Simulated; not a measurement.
**C3H6N2: rigid torsion scan in Python**

The task is a rigid torsion scan, for C3H6N2. SMILES: C=NCC=N.

All numbers are computed with an electronic-structure code through its Python package. Level of theory: r2SCAN0/def2-SVP.

## Step 1: The system

Bond lengths: C1–N2 1.285 Å, N2–C3 1.464 Å, C3–C4 1.510 Å, C4–N5 1.295 Å, C1–H6 1.102 Å, C1–H7 1.104 Å, C3–H8 1.095 Å, C3–H9 1.095 Å, C4–H10 1.103 Å, N5–H11 1.025 Å. Angles: C1–N2–C3 113.3°, N2–C1–H6 119.8°, N2–C1–H7 123.7°, H6–C1–H7 116.5°, N2–C3–C4 106.9°, N2–C3–H8 110.6°, N2–C3–H9 111.8°, C4–C3–H8 107.8°, C4–C3–H9 109.7°, H8–C3–H9 109.9°, C3–C4–N5 123.9°, C3–C4–H10 117.0°, N5–C4–H10 119.1°, C4–N5–H11 110.6°.

The script holds or builds the structure itself.

## Step 2: The script

run_torsion.py

```python
'''Rigid torsion scan of C3H6N2.'''

import dft as az
from ase import Atoms


def main() -> None:
    atoms = Atoms(['C', 'N', 'C', 'C', 'N', 'H', 'H', 'H', 'H', 'H', 'H'], positions=[
        (-2.0239, 0.1846, -0.2305),
        (-0.8512, 0.7012, -0.137),
        (0.1553, -0.2326, 0.3725),
        (1.499, 0.4369, 0.21),
        (2.4138, 0.0298, -0.6113),
        (-2.8621, 0.7942, -0.6043),
        (-2.2578, -0.8577, 0.0474),
        (0.0016, -0.4196, 1.4405),
        (0.1459, -1.1802, -0.1769),
        (1.6944, 1.3252, 0.8335),
        (2.0851, -0.7819, -1.144),
    ])

    # relax first, so that the scan starts from a minimum
    first = (
        az.Crystal.molecule_from_ase(atoms).calculation()
        .basis(gaussian='def2-SVP')
        .functional('R2SCAN0')
        .relax(force_tolerance=0.02, max_steps=80)
    )
    atoms.positions = first.run(threads=1, backend='cpu').report['positions_ang']

    start = atoms.get_dihedral(1, 2, 3, 4)
    energies = {}
    for turn in range(0, 360, 40):
        turned = atoms.copy()
        turned.set_dihedral(1, 2, 3, 4, start + turn, indices=[3, 4, 9, 10])
        setup = (
            az.Crystal.molecule_from_ase(turned).calculation()
            .basis(gaussian='def2-SVP')
            .functional('R2SCAN0')
        )
        energies[round((start + turn) % 360)] = setup.run(threads=1, backend='cpu').report['free_energy_ev']
    floor = min(energies.values())
    print('dihedral N1-C2-C3-N4 (deg)   E - E(min) (eV)')
    for angle, e in sorted(energies.items()):
        print(f'{angle:8d} {(e - floor):14.3f}  ' + '#' * int(30 * (e - floor) / max(max(energies.values()) - floor, 1e-9)))


if __name__ == '__main__':
    main()
```

## Step 3: What the engine is handed

The engine receives this input (first run):

```yaml
crystal:
  periodic: [false, false, false]
  atoms:
    - { symbol: C, position_ang: [-2.0239, 0.1846, -0.2305] }
    - { symbol: "N", position_ang: [-0.8512, 0.7012, -0.137] }
    - { symbol: C, position_ang: [0.1553, -0.2326, 0.3725] }
    - { symbol: C, position_ang: [1.499, 0.4369, 0.21] }
    - { symbol: "N", position_ang: [2.4138, 0.0298, -0.6113] }
    - { symbol: H, position_ang: [-2.8621, 0.7942, -0.6043] }
    - { symbol: H, position_ang: [-2.2578, -0.8577, 0.0474] }
    - { symbol: H, position_ang: [0.0016, -0.4196, 1.4405] }
    - { symbol: H, position_ang: [0.1459, -1.1802, -0.1769] }
    - { symbol: H, position_ang: [1.6944, 1.3252, 0.8335] }
    - { symbol: H, position_ang: [2.0851, -0.7819, -1.144] }
basis:
  gaussian:
    orbitals: def2-SVP
hamiltonian:
  xc: r2scan0
relax:
  f_tol: 0.02
  max_steps: 80
```

## Step 4: The run

Launch:

```sh
$ python run_torsion.py
```

What it wrote:

```text
dihedral N1-C2-C3-N4 (deg)   E - E(min) (eV)
      18          0.000
      58          0.152  #########################
      98          0.152  #########################
     138          0.121  ####################
     178          0.107  ##################
     218          0.065  ##########
     258          0.134  ######################
     298          0.176  ##############################
     338          0.021  ###
```

Run time: 1.8 min. Hardware: 1 thread of AMD EPYC 7B13 (Zen 3), shared host; peak memory 0.31 GiB.

## Step 5: The relaxation of run 0, step by step

Relaxation path:

| step | energy from step 1 (eV) | largest force component (eV/Å) |
| --- | --- | --- |
| 1 | 0.0000 | 1.9122 |
| 2 | -0.1144 | 0.6788 |
| 3 | -0.1428 | 0.4836 |
| 4 | -0.1612 | 0.4248 |
| 5 | -0.1946 | 0.6186 |
| 6 | -0.2249 | 0.4926 |
| 7 | -0.2314 | 0.8981 |
| 8 | -0.2420 | 0.6864 |
| 9 | -0.2550 | 0.2623 |
| 10 | -0.2557 | 0.1965 |
| 11 | -0.2571 | 0.1704 |
| 12 | -0.2578 | 0.1264 |
| 13 | -0.2589 | 0.1009 |
| 14 | -0.2596 | 0.0482 |
| 15 | -0.2598 | 0.0134 |

Step 1 is the start.

Before: Bond lengths: C1–N2 1.285 Å, N2–C3 1.464 Å, C3–C4 1.510 Å, C4–N5 1.295 Å, C1–H6 1.102 Å, C1–H7 1.104 Å, C3–H8 1.095 Å, C3–H9 1.095 Å, C4–H10 1.103 Å, N5–H11 1.025 Å. Angles: C1–N2–C3 113.3°, N2–C1–H6 119.8°, N2–C1–H7 123.7°, H6–C1–H7 116.5°, N2–C3–C4 106.9°, N2–C3–H8 110.6°, N2–C3–H9 111.8°, C4–C3–H8 107.8°, C4–C3–H9 109.7°, H8–C3–H9 109.9°, C3–C4–N5 123.9°, C3–C4–H10 117.0°, N5–C4–H10 119.1°, C4–N5–H11 110.6°.

After: Bond lengths: C1–N2 1.257 Å, N2–C3 1.435 Å, C3–C4 1.506 Å, C4–N5 1.261 Å, C1–H6 1.095 Å, C1–H7 1.105 Å, C3–H8 1.103 Å, C3–H9 1.107 Å, C4–H10 1.099 Å, N5–H11 1.023 Å. Angles: C1–N2–C3 118.7°, N2–C1–H6 119.5°, N2–C1–H7 123.4°, H6–C1–H7 117.1°, N2–C3–C4 110.9°, N2–C3–H8 107.4°, N2–C3–H9 113.9°, C4–C3–H8 106.7°, C4–C3–H9 110.1°, H8–C3–H9 107.4°, C3–C4–N5 127.1°, C3–C4–H10 114.3°, N5–C4–H10 118.5°, C4–N5–H11 110.4°.

Run 0 is this relaxation; the runs after it count from 1.

## Step 6: The runs side by side

The 9 runs, in the order started:

```csv
run,turn (°),energy from run 5 (eV),SCF cycles,CPU time (s)
1,0,0.0645,17,3.5
2,40,0.1336,17,3.5
3,80,0.1764,17,3.4
4,120,0.0210,17,3.5
5,160,0.0000,17,3.5
6,200,0.1525,17,3.5
7,240,0.1523,17,3.5
8,280,0.1206,17,3.4
9,320,0.1066,18,3.5
```

## Step 7: Outcome

```
              quantity     value
         runs compared         9
       range of energy  0.176 eV
lowest point, turn (°)       160
```

What this shows: The lowest point is at 18° and the highest at 298°, 0.176 eV (17.0 kJ/mol) above it, with the rest of the molecule held. Run 0: The relaxation took 14 moves; the largest shift is 0.810 Å, of atom 7 (H). So large a move can change the bonding: the results belong to the relaxed structure. The scan is rigid and the energies are electronic, in a modest basis. With rigid groups the curve can differ much from the relaxed path, the start wasn't checked as a minimum of this torsion, and equivalent turns needn't return to the same energy.
